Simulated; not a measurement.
## Molecular dynamics of C$_{2}$H$_{9}$Si

Input file:

```yaml
crystal:
  periodic: [false, false, false]
  atoms:
    - { symbol: H, position_ang: [-0.6389, -0.0022, -0.7881] }
    - { symbol: Si, position_ang: [0.7051, -0.999, 0.0599] }
    - { symbol: C, position_ang: [1.2599, 0.0883, 1.5086] }
    - { symbol: C, position_ang: [-1.6633, 0.7438, -1.3642] }
    - { symbol: H, position_ang: [0.0764, -2.2393, 0.5051] }
    - { symbol: H, position_ang: [1.7861, -1.2461, -0.887] }
    - { symbol: H, position_ang: [1.71, 1.0133, 1.159] }
    - { symbol: H, position_ang: [0.4233, 0.3526, 2.1492] }
    - { symbol: H, position_ang: [1.9973, -0.4231, 2.1245] }
    - { symbol: H, position_ang: [-2.2064, 1.1917, -0.5509] }
    - { symbol: H, position_ang: [-2.2627, 0.0433, -1.9219] }
    - { symbol: H, position_ang: [-1.1867, 1.4766, -1.9942] }
magnetization:
  spin_polarized: true
  initial_magnetization: 1
basis:
  gaussian: { orbitals: STO-3G }
hamiltonian:
  xc: r2scan
  dispersion: d4
md:
  timestep: 0.5
  n_steps: 150
  ensemble: nve
  temperature: 600.0
  initial_velocities: maxwell_boltzmann
  seed: 106487
```

Run as:

```bash
$ dft run input.yaml --threads 1 --pin off --max-ram 2048MiB --backend cpu --events-out ev --progress --plain --runs-dir out
```

It starts from a rough guess of a transition structure, not a stationary point.

Output, in part (step lines, the closing report, with atoms numbered from 0):

```
md step     0: t =     0.00 fs  T =   600.0 K  F+E_penalty+E_count = -9977.08468814 eV  E_kin = 0.775560 eV  conserved = -9976.30912815 eV  (25 SCF iters)
md step     1: t =     0.50 fs  T =   574.0 K  F+E_penalty+E_count = -9977.05067707 eV  E_kin = 0.741936 eV  conserved = -9976.30874141 eV  (31 SCF iters)
md step     2: t =     1.00 fs  T =   520.7 K  F+E_penalty+E_count = -9976.98005255 eV  E_kin = 0.672998 eV  conserved = -9976.30705443 eV  (31 SCF iters)
md step     3: t =     1.50 fs  T =   459.8 K  F+E_penalty+E_count = -9976.89917551 eV  E_kin = 0.594306 eV  conserved = -9976.30486930 eV  (31 SCF iters)
md step     4: t =     2.00 fs  T =   416.2 K  F+E_penalty+E_count = -9976.84142236 eV  E_kin = 0.537982 eV  conserved = -9976.30344074 eV  (30 SCF iters)
md step     5: t =     2.50 fs  T =   406.4 K  F+E_penalty+E_count = -9976.82877513 eV  E_kin = 0.525325 eV  conserved = -9976.30345044 eV  (30 SCF iters)
md step     6: t =     3.00 fs  T =   431.2 K  F+E_penalty+E_count = -9976.86179950 eV  E_kin = 0.557321 eV  conserved = -9976.30447879 eV  (28 SCF iters)
md step     7: t =     3.50 fs  T =   479.4 K  F+E_penalty+E_count = -9976.92534436 eV  E_kin = 0.619700 eV  conserved = -9976.30564470 eV  (28 SCF iters)
[... lines left out ...]
Total energy: -9976.89124794 eV, -366.6439907821 hartree
Atom 0 at    -1.080105     0.325391    -0.749018 Å, force     4.534568    -4.532576     3.857740 eV/Å
Atom 1 at     0.844378    -1.130764     0.063346 Å, force     1.016351    -2.371097    -0.467681 eV/Å
Atom 2 at     1.023906     0.151916     1.348667 Å, force    -3.082258     2.842690    -0.698183 eV/Å
Atom 3 at    -1.688904     0.898718    -1.235476 Å, force    -4.759732     3.913974    -3.760185 eV/Å
Atom 4 at     0.683716    -2.448009     0.775241 Å, force    -0.188269     0.959668    -0.576982 eV/Å
Atom 5 at     2.183596    -1.262121    -0.554246 Å, force    -0.617485     0.114205    -0.043125 eV/Å
Atom 6 at     1.695283     0.971361     1.022358 Å, force    -0.270173    -0.430491     0.607709 eV/Å
Atom 7 at    -0.008962     0.606705     1.599909 Å, force     1.802024    -0.385059    -0.734670 eV/Å
Atom 8 at     1.274169    -0.277716     2.267866 Å, force     1.435488    -0.789986     1.991943 eV/Å
Atom 9 at    -1.926908     1.780176    -0.661634 Å, force     0.225996     0.699818     0.154441 eV/Å
Atom 10 at    -2.632316     0.407486    -1.431664 Å, force    -0.337270    -0.540635     0.016797 eV/Å
Atom 11 at    -1.253525     1.130776    -2.197253 Å, force     0.240762     0.519489    -0.347802 eV/Å
Dipole moment:    -0.139866     0.068639    -0.077001 e Å
```

The steps, from the saved trajectory:

```
time (fs)  T (K)  potential energy less start (eV)  conserved less start (meV/atom)
        0    600                             0.000                             0.00
      2.5    406                             0.256                             0.47
        5    642                            -0.054                             0.06
      7.5    391                             0.276                             0.54
       10    795                            -0.258                            -0.51
     12.5    484                             0.153                             0.28
       15    320                             0.367                             0.43
     17.5    742                            -0.185                            -0.08
       20    517                             0.114                             0.54
     22.5    705                            -0.140                            -0.32
       25    306                             0.386                             0.45
     27.5    523                             0.102                             0.24
       30    666                            -0.092                            -0.48
     32.5    611                            -0.019                            -0.43
       35    465                             0.179                             0.39
     37.5    429                             0.225                             0.30
       40    741                            -0.183                            -0.13
     42.5    334                             0.354                             0.79
       45    743                            -0.188                            -0.27
     47.5    448                             0.200                             0.31
       50    501                             0.132                             0.35
     52.5    603                            -0.010                            -0.52
       55    571                             0.035                            -0.24
     57.5    657                            -0.073                             0.09
       60    293                             0.404                             0.59
     62.5    800                            -0.265                            -0.52
       65    375                             0.303                             1.02
     67.5    838                            -0.311                            -0.31
       70    232                             0.483                             0.58
     72.5    563                             0.048                             0.00
       75    454                             0.193                             0.37
```

All steps were run. The conserved energy stayed within 1.1 meV per atom of its start (net change 0.37 meV per atom), so the integration is sound. A run of 0.075 ps of so small a system gives no equilibrium averages. Limits of this set-up: minimal basis.

The planned step would form H1–C4 and break H1–Si2. These pairs go: H1–C4 1.39 → 0.97 Å, H1–Si2 1.88 → 2.55 Å. In the last frame they stand as after the step (other bonds may differ from the relaxed reactants and products). It ends as CH4 + CH5Si. Pairs count as bonded within 1.25 times the sum of covalent radii (0.12 Å more for H–H).

Last frame:

```xyz
12
Properties=species:S:1:pos:R:3
H -1.080 0.325 -0.749
Si 0.844 -1.131 0.063
C 1.024 0.152 1.349
C -1.689 0.899 -1.236
H 0.684 -2.448 0.775
H 2.184 -1.262 -0.554
H 1.695 0.971 1.022
H -0.009 0.607 1.600
H 1.274 -0.278 2.268
H -1.927 1.780 -0.662
H -2.632 0.407 -1.432
H -1.254 1.131 -2.197
```

The run took 9.8 min on 1 thread of Arm Neoverse V1, on a shared host, peak memory 0.15 GiB.
